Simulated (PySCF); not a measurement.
Gas-phase reaction: Si₂H₆ + C₄H₆ (cyclic) → 2 (CH₃)₂Si

Energies from PySCF, thermal terms from the rigid-rotor harmonic-oscillator model, ideal gas at 1 bar. † marks an energy on the PBE0/def2-TZVP geometry and frequencies; other levels use their own. CCSD(T) freezes the core. 6-31G* has spherical d functions here. All species are closed-shell singlets. B3LYP is the form with VWN-RPA correlation. (CH₃)₂Si: computed as isolated molecules; such fragments, hydroxides, amides, oligomers or adducts are transient or little studied in the gas. CCSD(T) isn't extrapolated to the basis-set limit.

```tsv
level	ΔH°(298 K), kJ
B3LYP/6-31G*	___
BLYP/def2-TZVP†	48
CCSD(T)/def2-SVP†	82
M06-2X/def2-TZVP†	___
PBE/def2-SVP	88
PBE/def2-TZVP†	64
PBE0/def2-TZVP	___
```

Q: Some entries are withheld; supply them.

A: 
- B3LYP/6-31G*, ΔH°(298 K), kJ: 66
- M06-2X/def2-TZVP†, ΔH°(298 K), kJ: 35
- PBE0/def2-TZVP, ΔH°(298 K), kJ: 71
